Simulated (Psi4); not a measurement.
# [CF3]+ (SMILES F[C+](F)F) at MP2/def2-SVPD

Aim: the vertical electron affinity of [CF3]+ at MP2/def2-SVPD, from 2 runs. 

The results are computed with Psi4 1.11.

2 further runs of the same task are left out: 2 set aside as unsound or not needed.

## (1) The system as given

The species is [CF3]+ (4 atoms), meant as a singlet with charge +1. SMILES: `F[C+](F)F`. The shape is that of a PBE0-D4/def2-TZVP optimisation.

Bond lengths: F1–C2 1.230 Å, C2–F3 1.230 Å, C2–F4 1.230 Å. Angles: F1–C2–F3 120.0°, F1–C2–F4 120.0°, F3–C2–F4 120.0°.

## (2) The energy at MP2/def2-SVPD

The input, cf3.xyz:

```xyz
4
CF3
F      0.698600    -0.114600     1.005400
C      0.000000     0.000000     0.000000
F     -0.609500    -0.973400    -0.439400
F     -0.089000     1.088000    -0.566000
```

The input, cf3_ase.py:

```python
import numpy as np
from ase.calculators.psi4 import Psi4
from ase.io import read

mol = read('cf3.xyz')
calc = Psi4(atoms=mol, method='mp2', basis='def2-SVPD', memory='1600MB', num_threads=1, charge=1, multiplicity=1, label='calc')
calc.psi4.set_options({'puream': True, 'e_convergence': 1e-09, 'd_convergence': 1e-08, 'scf_type': 'pk', 'num_frozen_docc': 4, 'mp2_type': 'conv'})
mol.calc = calc

print(f'energy: {mol.get_potential_energy():.6f} eV')
```

Run with:

```
$ python cf3_ase.py
```

calc.dat:

```text
[...]
  Running in c1 symmetry.
[...]
  Nuclear repulsion =  130.092792016670501
[...]
  Multiplicity = 1
[...]
  Nalpha       = 16
  Nbeta        = 16
[...]
    Number of basis functions: 89
[...]
   @RHF iter   1:  -335.40601230431099    5.05905e-01   6.72323e-03 DIIS/ADIIS
[...]
   @RHF iter  10:  -335.55149467612114   -1.93268e-12   7.95728e-09 DIIS
[...]
    Orbital Energies [Eh]
    ---------------------
    Doubly Occupied:
       1A    -26.742407     2A    -26.742406     3A    -26.742240
       4A    -11.966125     5A     -2.146020     6A     -2.043531
       7A     -2.043527     8A     -1.322826     9A     -1.248737
      10A     -1.248732    11A     -1.193845    12A     -1.082641
      13A     -1.082633    14A     -1.055333    15A     -1.055330
      16A     -1.033591
[...]
  @RHF Final Energy:  -335.55149467612114
   => Energetics <=
    Nuclear Repulsion Energy =            130.0927920166705007
    One-Electron Energy =                -713.7887282460887945
    Two-Electron Energy =                 248.1444415532971561
    Total Energy =                       -335.5514946761211377
[...]
 Multipole Moments:
 ------------------------------------------------------------------------------------
     Multipole            Electronic (a.u.)      Nuclear  (a.u.)        Total (a.u.)
 ------------------------------------------------------------------------------------
 L = 1.  Multiply by 2.5417464519 to convert [e a0] to [Debye]
 Dipole X            :         -0.0000457           -0.0000164           -0.0000621
 Dipole Y            :          0.0000129            0.0000000            0.0000129
 Dipole Z            :          0.0000039            0.0000000            0.0000039
 Magnitude           :                                                    0.0000636
[...]
	SCS-MP2 Total Energy (a.u.)        :  -336.20937968791969
	SOS-MP2 Total Energy (a.u.)        :  -336.19442658605254
	SCSN-MP2 Total Energy (a.u.)       :  -335.89157632201341
[...]
	SOS-PI-MP2 Total Energy (a.u.)     :  -336.24388288681649
[...]
	MP2 Total Energy (a.u.)            :  -336.23928589165405
[...]
```

The script printed:

```text
energy: -9149.537005 eV
```

Run time: 4.2 s. Hardware: 1 thread of INTEL XEON PLATINUM 8581C at 2.10GHz (Emerald Rapids), shared host; peak memory 0.46 GiB.

## (3) Doublet neutral CF3 at the same level

The input, input.inp:

```
memory 1600 mb

molecule mol {
  0 2
  F      0.698600    -0.114600     1.005400
  C      0.000000     0.000000     0.000000
  F     -0.609500    -0.973400    -0.439400
  F     -0.089000     1.088000    -0.566000
  units angstrom
  symmetry c1
  no_reorient
  no_com
}

set globals {
  reference uhf
  puream true
  e_convergence 1e-09
  d_convergence 1e-08
  scf_type pk
  num_frozen_docc 4
  mp2_type conv
  maxiter 200
}

energy('mp2/def2-SVPD')
```

Run with:

```
$ psi4 -n 1 input.inp input.out
```

input.out:

```text
[...]
  Running in c1 symmetry.
[...]
  Nuclear repulsion =  130.092792016670501
[...]
  Multiplicity = 2
[...]
  Nalpha       = 17
  Nbeta        = 16
[...]
    Number of basis functions: 89
[...]
   @UHF iter   1:  -335.74417999355336    1.67737e-01   4.70295e-03 DIIS/ADIIS
[...]
   @UHF iter  12:  -335.81514851763978   -5.11591e-13   1.99100e-09 DIIS
[...]
   @S^2 Observed:                7.603635539E-01
[...]
    Orbital Energies [Eh]
    ---------------------
    Alpha Occupied:
       1A    -26.366996     2A    -26.366993     3A    -26.366840
       4A    -11.445680     5A     -1.780278     6A     -1.679951
       7A     -1.679946     8A     -0.985940     9A     -0.891424
      10A     -0.888144    11A     -0.888138    12A     -0.754483
      13A     -0.754480    14A     -0.731195    15A     -0.731188
      16A     -0.683706    17A     -0.318809
    Alpha Virtual:
      18A      0.076914    19A      0.158019    20A      0.158021
      21A      0.174900    22A      0.212135    23A      0.212136
      24A      0.227120    25A      0.236980    26A      0.236985
[...]
  @UHF Final Energy:  -335.81514851763978
   => Energetics <=
    Nuclear Repulsion Energy =            130.0927920166705007
    One-Electron Energy =                -725.8415863051424139
    Two-Electron Energy =                 259.9336457708321291
    Total Energy =                       -335.8151485176397841
  UHF NO Occupations:
  HONO-2 :   15  A 1.9990576
  HONO-1 :   16  A 1.9971219
[...]
 Multipole Moments:
 ------------------------------------------------------------------------------------
     Multipole            Electronic (a.u.)      Nuclear  (a.u.)        Total (a.u.)
 ------------------------------------------------------------------------------------
 L = 1.  Multiply by 2.5417464519 to convert [e a0] to [Debye]
 Dipole X            :         -0.0016781            0.0017008            0.0000226
 Dipole Y            :         -0.0000086            0.0000000           -0.0000086
 Dipole Z            :         -0.0000455            0.0000000           -0.0000455
 Magnitude           :                                                    0.0000516
[...]
	SCS-MP2 Total Energy (a.u.)        :  -336.45983615917794
	SOS-MP2 Total Energy (a.u.)        :  -336.44453641656224
	SCSN-MP2 Total Energy (a.u.)       :  -336.15155947452052
[...]
	SOS-PI-MP2 Total Energy (a.u.)     :  -336.49295087032550
[...]
	MP2 Total Energy (a.u.)            :  -336.49043564440922
[...]
```

Wall time 5.1 s (1 thread of INTEL XEON PLATINUM 8581C at 2.10GHz (Emerald Rapids), shared host); peak memory 0.45 GiB.

## (4) Results

At MP2/def2-SVPD, 4 core orbitals frozen:

```
                                                                       quantity          value
                                                   singlet [CF3]+: total energy  -336.23929 Eh
                            singlet [CF3]+: HOMO energy (Hartree–Fock orbitals)      -28.13 eV
                            singlet [CF3]+: LUMO energy (Hartree–Fock orbitals)       -5.69 eV
                          singlet [CF3]+: HOMO–LUMO gap (Hartree–Fock orbitals)       22.43 eV
                    singlet [CF3]+: correlation energy (4 core orbitals frozen)     -687.8 mEh
                                              doublet neutral CF3: total energy  -336.49044 Eh
doublet neutral CF3: HOMO energy (Hartree–Fock orbitals) (highest over α and β)       -8.68 eV
 doublet neutral CF3: LUMO energy (Hartree–Fock orbitals) (lowest over α and β)        2.09 eV
               doublet neutral CF3: correlation energy (4 core orbitals frozen)     -675.3 mEh
                         doublet neutral CF3: ⟨S²⟩ of the reference determinant          0.760
                            vertical electron affinity (to the doublet neutral)       6.834 eV
```

In words: At fixed nuclei the extra electron is bound by 6.83 eV (158 kcal/mol).
